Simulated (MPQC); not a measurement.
# HNO3 (SMILES O=NOO): HF/6-311+G(d,p)

Aim: the vertical ionisation energy of HNO3 at HF/6-311+G**, from 2 runs. 

Program for the calculation: MPQC 2.3.1.

## (1) The system as given

HNO3: 5 atoms, total charge 0, spin state singlet. As SMILES, `O=NOO`. The shape is that of a PBE0-D4/def2-TZVP optimisation. This is one conformer, not always the lowest.

Bond lengths: O1–N2 1.180 Å, N2–O3 1.353 Å, O3–O4 1.401 Å, O4–H5 0.984 Å. Angles: O1–N2–O3 114.6°, N2–O3–O4 114.1°, O3–O4–H5 101.0°.

## (2) A single-point energy at HF/6-311+G(d,p)

File run.in:

```
molecule<Molecule>: (
  symmetry = c1
  unit = angstrom
  { atoms geometry } = {
    O  [ 0.136350      -0.835310       0.979060 ]
    N  [ -0.871770      -0.628300       0.400790 ]
    O  [ -0.775090       0.288530      -0.589000 ]
    O  [ 0.508600       0.826880      -0.747550 ]
    H  [ 1.001920       0.348200      -0.043280 ]
  }
)
basis<GaussianBasisSet>: (
  name = "6-311+G**"
  molecule = $:molecule
  basisdir = "."
  puream = yes
)
mpqc: (
  checkpoint = no
  savestate = no
  restart = no
  do_energy = yes
  do_gradient = no
  optimize = no
  mole<CLHF>: (
    molecule = $:molecule
    basis = $:basis
    total_charge = 0
    memory = 1000000000
    print_evals = yes
    print_npa = yes
    maxiter = 120
    value_accuracy = 1e-08
    guess_wavefunction<CLHF>: (
      molecule = $:molecule
      total_charge = 0
      memory = 1000000000
      value_accuracy = 1e-3
      basis<GaussianBasisSet>: (
        name = "MINI (Huzinaga)"
        molecule = $:molecule
      )
    )
  )
)
```

The basis set 6-311+G** is read from a file made from the Basis Set Exchange's data (not shown).

Run with:

```sh
$ mpqc -o run.out run.in
```

Output:

```text
MPQC: Massively Parallel Quantum Chemistry
[...]
      CLSCF::init: total charge = 0
[...]
      nbasis = 21
[...]
      iter     1 energy = -276.6950672686 delta = 4.71383e-01
[...]
  LUMO is    17   A =   0.062385
  total scf energy = -279.4751012409
Value of the MolecularEnergy: -279.4751012409
[...]
      symmetry = c1
[...]
```

Wall time 36 s (1 thread of Arm Neoverse V1, shared host); peak memory 0.51 GiB.

## (3) The doublet cation, same level

File input.in:

```
% HNO3
molecule<Molecule>: (
    symmetry = c1
    unit = angstrom
    { atoms geometry } = {
        O  [ 0.136350 -0.835310 0.979060 ]
        N  [ -0.871770 -0.628300 0.400790 ]
        O  [ -0.775090 0.288530 -0.589000 ]
        O  [ 0.508600 0.826880 -0.747550 ]
        H  [ 1.001920 0.348200 -0.043280 ]
    }
)
basis<GaussianBasisSet>: (
    name = "6-311+G**"
    molecule = $:molecule
    basisdir = "."
    puream = yes
)
mpqc: (
    checkpoint = no
    savestate = no
    restart = no
    do_energy = yes
    do_gradient = no
    optimize = no
    mole<UHF>: (
        molecule = $:molecule
        basis = $:basis
        total_charge = 1
        multiplicity = 2
        memory = 1000000000
        print_evals = yes
        print_npa = yes
        maxiter = 120
        value_accuracy = 1e-08
        guess_wavefunction<UHF>: (
            molecule = $:molecule
            total_charge = 1
            multiplicity = 2
            memory = 1000000000
            value_accuracy = 1e-3
            basis<GaussianBasisSet>: (
                name = "MINI (Huzinaga)"
                molecule = $:molecule
            )
        )
    )
)
```

The basis set 6-311+G** is read from a file made from the Basis Set Exchange's data (not shown).

Run with:

```sh
$ mpqc input.in > input.out
```

Output, shortened:

```text
MPQC: Massively Parallel Quantum Chemistry
[...]
      USCF::init: total charge = 1
[...]
      iter     1 energy = -276.0665111134 delta = 4.52371e-01
[...]
  <S^2>      = 0.799750
  total scf energy = -279.0511002156
Value of the MolecularEnergy: -279.0511002156
[...]
      symmetry = c1
[...]
      nbasis = 94
[...]
    nalpha = 16
    nbeta = 15
[...]
```

Wall time 70 s (1 thread of Arm Neoverse V1, shared host); peak memory 0.51 GiB.

## (4) Summary of results

Level: HF/6-311+G**.

| quantity | value |
| --- | --- |
| singlet HNO3: total energy | -279.47510 Eh |
| singlet HNO3: HOMO energy | -13.61 eV |
| singlet HNO3: LUMO energy | 1.70 eV |
| singlet HNO3: HOMO–LUMO gap | 15.31 eV |
| doublet cation: total energy | -279.05110 Eh |
| doublet cation: ⟨S²⟩ | 0.800 |
| vertical ionisation energy (to the doublet cation) | 11.538 eV |

In words: Removing an electron at fixed nuclei costs 11.54 eV (266 kcal/mol). The negative HOMO energy of the first species, 13.61 eV, lies 2.08 eV above that difference.
